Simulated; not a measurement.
C5H10O (`C=COC(C)C`). Charge 0, multiplicity 1. Geometry: relaxed with PBE0-D4/def2-TZVP. It is one conformer, not always the lowest.

```xyz
16

C     0.884    2.137   -0.497
C     1.341    1.259    0.393
O     0.807    0.093    0.790
C    -0.427   -0.325    0.205
C    -1.050   -1.296    1.181
C    -0.184   -0.946   -1.156
H    -0.026    2.007   -1.065
H     1.454    3.040   -0.666
H     2.270    1.438    0.926
H    -1.075    0.555    0.108
H    -1.214   -0.821    2.149
H    -2.009   -1.652    0.800
H    -0.395   -2.159    1.327
H    -1.134   -1.228   -1.618
H     0.331   -0.256   -1.824
H     0.427   -1.846   -1.052
```

**Question.** What is the dipole moment at r2SCAN/def2-TZVPP? (Estimate.)

**Answer.** The program gave: 1.08 D, with components (-0.88, -0.49, -0.39) D in this frame, pointing from negative to positive charge.

**Question.** And with PBE, B3LYP, ωB97M-V? (Best estimate.)

**Answer.** The calculation gave: PBE 1.05 D, B3LYP 1.05 D, ωB97M-V 1.03 D.

**Question.** Give the Mulliken charges with r2SCAN, PBE, B3LYP in def2-TZVPP. (Best estimate.)

**Answer.** The program gave:
| atom | r2SCAN | PBE | B3LYP |
| --- | --- | --- | --- |
| C1 | -0.27 | -0.27 | -0.29 |
| C2 | 0.10 | 0.03 | 0.06 |
| O3 | -0.29 | -0.21 | -0.29 |
| C4 | 0.25 | 0.16 | 0.19 |
| C5 | -0.14 | -0.24 | -0.24 |
| C6 | -0.17 | -0.24 | -0.25 |
| H7 | 0.07 | 0.07 | 0.08 |
| H8 | 0.07 | 0.08 | 0.09 |
| H9 | 0.08 | 0.09 | 0.11 |
| H10 | 0.01 | 0.04 | 0.05 |
| H11 | 0.05 | 0.09 | 0.09 |
| H12 | 0.04 | 0.07 | 0.07 |
| H13 | 0.05 | 0.08 | 0.08 |
| H14 | 0.04 | 0.07 | 0.08 |
| H15 | 0.06 | 0.09 | 0.09 |
| H16 | 0.05 | 0.08 | 0.08 |

B3LYP here is the variant with VWN-RPA as its local correlation; programs differ in this.

Wall-clock times of runs on this molecule (16 atoms): PBE0-D4/def2-TZVPP single point, 2.1 s; B97M-V/def2-TZVPP single point, 2.9 s; wB97M-V/def2-TZVPP single point, 6 s; PBE0-D4/def2-TZVP relaxation, 9 s; PBE0-D4/def2-TZVP vibrational analysis, 2.5 min. They ran on one NVIDIA H100 GPU, with 2 threads of AMD EPYC 7R13. The hosts and some GPUs were shared, so the times are rough. The program was a development build.
